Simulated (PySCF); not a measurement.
**M06-2X/3-21G (max memory mb 1860) run of CH7BP− (SMILES C[BH2-]P)**

What is the vertical singlet–triplet gap of CH7BP− at M06-2X/3-21G (max memory mb 1860)? 

The results are computed with PySCF 2.14.0.

### Step 1. The molecule

The species is CH7BP− (10 atoms), meant as a singlet with charge -1. As SMILES, `C[BH2-]P`. The shape is that of a GFN2-xTB optimisation. This is one conformer, not always the lowest.

Bond lengths: C1–B2 1.638 Å, B2–P3 2.018 Å, C1–H4 1.095 Å, C1–H5 1.093 Å, C1–H6 1.093 Å, B2–H7 1.215 Å, B2–H8 1.213 Å, P3–H9 1.386 Å, P3–H10 1.387 Å. Some angles: C1–B2–P3 109.0°, C1–B2–H7 111.7°, C1–B2–H8 112.2°, P3–B2–H7 105.2°, P3–B2–H8 107.4°, B2–C1–H4 111.3°, B2–C1–H5 112.3°, B2–C1–H6 112.2°, B2–P3–H9 97.8°, B2–P3–H10 99.0°.

### Step 2. The energy at M06-2X/3-21G (max memory mb 1860)

job.py

```python
from pyscf import gto, dft

molecule = gto.Mole()
molecule.atom = '''
C     -0.888820     0.675340    -0.759280
B     -0.262620    -0.562590     0.111070
P      1.204330     0.147100     1.301550
H     -1.696100     0.332490    -1.414450
H     -0.141770     1.152530    -1.399220
H     -1.306730     1.458730    -0.122240
H     -1.083890    -1.040730     0.867320
H      0.226540    -1.418380    -0.595520
H      1.756180    -1.071550     1.665050
H      2.192880     0.327060     0.345730
'''
molecule.verbose = 3
molecule.basis = '3-21g'
molecule.charge = -1
molecule.max_memory = 1860
molecule.build()

mf = dft.RKS(molecule)
mf.xc = 'm06-2x'
mf.conv_tol = 1e-10
mf.grids.level = 4
mf.kernel()
if not mf.converged:
    mf = mf.newton().run(mf.mo_coeff, mf.mo_occ)

e_final = mf.e_tot
print('E = %.10f Eh' % e_final)
```

Run with:

```bash
OMP_NUM_THREADS=1 python job.py
```

The log of the run:

```text
converged SCF energy = -406.348925444228
E = -406.3489254442 Eh
```

It took 9.6 s on 1 thread of Arm Neoverse V1, shared host; peak memory 0.28 GiB.

### Step 3. The triplet

run.py

```python
from pyscf import gto, dft

molecule = gto.M(
    atom='''
C       -0.888820       0.675340      -0.759280
B       -0.262620      -0.562590       0.111070
P        1.204330       0.147100       1.301550
H       -1.696100       0.332490      -1.414450
H       -0.141770       1.152530      -1.399220
H       -1.306730       1.458730      -0.122240
H       -1.083890      -1.040730       0.867320
H        0.226540      -1.418380      -0.595520
H        1.756180      -1.071550       1.665050
H        2.192880       0.327060       0.345730
''',
    basis='3-21g',
    charge=-1,
    spin=2,
    max_memory=1860,
    verbose=3,
)

ks = dft.UKS(molecule)
ks.xc = 'm06-2x'
ks.grids.level = 4
ks.conv_tol = 1e-10
ks.kernel()
if not ks.converged:
    ks = ks.newton().run(ks.mo_coeff, ks.mo_occ)

etot = ks.e_tot
print('E(%s) = %.9f' % ('M06-2X', etot))
```

Run with:

```bash
OMP_NUM_THREADS=1 python run.py
```

The log of the run:

```text
WARN: HOMO 0.040471606471163 >= LUMO -0.270321263187246

WARN: HOMO 0.173911611087084 >= LUMO 0.0904160194340204

WARN: HOMO 0.162232660404142 >= LUMO 0.0777928749337948

WARN: HOMO 0.154603526996648 >= LUMO 0.0764782330650049

WARN: HOMO 0.154795514399719 >= LUMO 0.0804134068215148

WARN: HOMO 0.153311862737809 >= LUMO 0.0810667065427699

WARN: HOMO 0.152253751021956 >= LUMO 0.0811168753284188

WARN: HOMO 0.152195366868535 >= LUMO 0.0813981210602774

WARN: HOMO 0.151924660495129 >= LUMO 0.0813213531032408

WARN: HOMO 0.151934760254463 >= LUMO 0.0814431045549147

WARN: HOMO 0.15196602848422 >= LUMO 0.0814386428752232

WARN: HOMO 0.151973037427097 >= LUMO 0.0814520113435231

WARN: HOMO 0.151972300028471 >= LUMO 0.0814541376377895

WARN: HOMO 0.151981329403558 >= LUMO 0.0814534878612134

WARN: HOMO 0.151981340846592 >= LUMO 0.0814515001083764

WARN: HOMO 0.15198351025641 >= LUMO 0.0814522523659091

WARN: HOMO 0.151984193878443 >= LUMO 0.0814526338347652

WARN: HOMO 0.151984049033206 >= LUMO 0.0814523544852928

converged SCF energy = -406.131888158287  <S^2> = 2.0020092  2S+1 = 3.0013392
E(M06-2X) = -406.131888158
```

It took 29 s on 1 thread of Arm Neoverse V1, shared host; peak memory 0.33 GiB.

### Step 4. Results


```
                                                      quantity          value
                                         singlet: total energy  -406.34893 Eh
                                          singlet: HOMO energy       -1.63 eV
                                          singlet: LUMO energy        8.10 eV
singlet: HOMO–LUMO gap (to an unbound level, set by the basis)        9.73 eV
                                         triplet: total energy  -406.13189 Eh
                   triplet: HOMO energy (highest over α and β)        4.14 eV
                                                 triplet: ⟨S²⟩          2.002
              vertical energy of the triplet above the singlet       5.906 eV
```

At this shape the triplet lies 5.91 eV (136 kcal/mol) above the singlet. For an anion a state so high probably lies above electron detachment. The HOMO (triplet) lies at positive energy, 4.14 eV; only total energies tell whether the electron is bound.
